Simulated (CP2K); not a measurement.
**C2H7NOS: an attempt with CP2K**

Wanted: energy and forces of C2H7NOS.

Program for the calculation: CP2K 2026.2.

4 further runs of the same task are left out: 1 that didn't finish, 3 set aside as unsound or not needed.

### Step 1. Starting point

C2H7NOS: 12 atoms, total charge 0, spin state singlet.

### Step 2. The input as written

calc.inp reads:

```
&FORCE_EVAL
   METHOD Quickstep
   &DFT
      &QS
         METHOD PM6
         EPS_DEFAULT 1.0E-10
         &SE
            &COULOMB
               CUTOFF [angstrom] 50
               RC_RANGE [angstrom] 0
            &END
            &EXCHANGE
               CUTOFF [angstrom] 50
               RC_RANGE [angstrom] 0
            &END
         &END
      &END
      &POISSON
         PERIODIC NONE
         POISSON_SOLVER ANALYTIC
      &END
      &SCF
         SCF_GUESS ATOMIC
         EPS_SCF 1.0E-07
         MAX_SCF 25
         &OT
            MINIMIZER DIIS
            PRECONDITIONER FULL_ALL
         &END
         &OUTER_SCF
            EPS_SCF 1.0E-07
            MAX_SCF 2
         &END
      &END
      &PRINT
         &MOMENTS
            PERIODIC F
            REFERENCE COM
            MAX_MOMENT 1
         &END
         &MO_CUBES
            NLUMO 5
            NHOMO -1
            WRITE_CUBE F
         &END
         &HIRSHFELD OFF
         &END
      &END
   &END
   &SUBSYS
      &CELL
         ABC 18.4 19.4 19
         PERIODIC NONE
      &END
      &COORD
         C     -1.597763    -1.258747     2.149941
         N      0.620019    -0.091085     1.108513
         C      0.336749     0.429535    -1.584724
         O      0.487549    -1.858546    -2.873707
         S      3.108599     2.224964    -2.594594
         H     -3.305509     0.122076     1.864215
         H     -1.408035    -1.486837     4.166090
         H     -2.043739    -2.973106     1.253644
         H      0.988327     1.609102     2.084746
         H     -1.301832     1.510647    -1.967016
         H      1.802421    -2.738402    -2.151075
         H      2.458723     4.406463    -1.391972
      &END
      &TOPOLOGY
         &CENTER_COORDINATES
         &END
      &END
   &END
   &PRINT
      &FORCES ON
      &END
   &END
&END

&GLOBAL
   PROJECT_NAME calc
   RUN_TYPE ENERGY_FORCE
   PRINT_LEVEL MEDIUM
&END
```

On the command line:

```console
OMP_NUM_THREADS=1 cp2k.psmp -i calc.inp > calc.out 2>&1
```

Log:

```text
CP2K| version string:                                       CP2K version 2026.2
 CP2K| Input file name                                                  calc.inp

 GLOBAL| Basis set file name                                           BASIS_SET
 GLOBAL| Potential file name                                           POTENTIAL
 GLOBAL| Coordinate file name                                      __STD_INPUT__
 GLOBAL| Method name                                                        CP2K
 GLOBAL| Project name                                                       calc
 GLOBAL| Run type                                                   ENERGY_FORCE
 GLOBAL| FFT library                                                       FFTW3
 GLOBAL| Diagonalization library                                       ScaLAPACK
 GLOBAL| Global print level                                               MEDIUM
 GLOBAL| Total number of message passing processes                             1
 GLOBAL| Number of threads for this process                                    1
 GLOBAL| CPU model name                                 Intel(R) Xeon(R) 6975P-C

[... 181 lines left out ...]
  Step     Update method      Time    Convergence         Total energy    Change
[... 14 lines left out ...]
  Total energy [eV]:                                         -930.91065796266707
[... 2 lines left out ...]
  Heat of formation [kcal/mol]:                              1223.16866374357664
[... 1 line left out ...]
  outer SCF iter =    1 RMS gradient =   0.14E-02 energy =        -34.2103386902
[... 12 lines left out ...]
  Step     Update method      Time    Convergence         Total energy    Change
[... 14 lines left out ...]
  Total energy [eV]:                                         -931.02879851778869
[... 2 lines left out ...]
  Heat of formation [kcal/mol]:                              1220.44427760545614
[... 1 line left out ...]
  outer SCF iter =    2 RMS gradient =   0.81E-03 energy =        -34.2146802759
[... 12 lines left out ...]
  Step     Update method      Time    Convergence         Total energy    Change
[... 7 lines left out ...]
  Leaving inner SCF loop after reaching    25 steps.

  Core-core repulsion energy [eV]:                           1494.04363716229773
  Core Hamiltonian energy [eV]:                             -1509.64586483385301
  Two-electron integral energy [eV]:                        -1830.94252019047167
  Electronic energy [eV]:                                   -2425.11712492908919

  Total energy [eV]:                                         -931.07348776679112

  Atomic reference energy [eV]:                               983.95226719712673
  Heat of formation [kcal/mol]:                              1219.41371895961129

  outer SCF iter =    3 RMS gradient =   0.39E-03 energy =        -34.2163225757
  outer SCF loop FAILED to converge after    3 iterations or   75 steps

 *******************************************************************************
 *   ___                                                                       *
 *  /   \                                                                      *
 * [ABORT]                                                                     *
 *  \___/     SCF run NOT converged. To continue the calculation regardless,   *
 *    |             please set the keyword IGNORE_CONVERGENCE_FAILURE.         *
 *  O/|                                                                        *
 * /| |                                                                        *
 * / \                                                            qs_scf.F:702 *
 *******************************************************************************

 ===== Routine Calling Stack =====

            4 scf_env_do_scf
            3 qs_energies
            2 qs_forces
            1 CP2K
```

Wall time 1.3 s (1 thread of Intel Xeon 6975P-C (Granite Rapids), shared host); peak memory 0.18 GiB.

### Step 3. Diagnosis

The iterations ended before the threshold was met.

The telling line is `\___/     SCF run NOT converged. To continue the calculation regardless,`. The cause is that numbers in bohr are read as ångström, which stretches the molecule by 1.89.
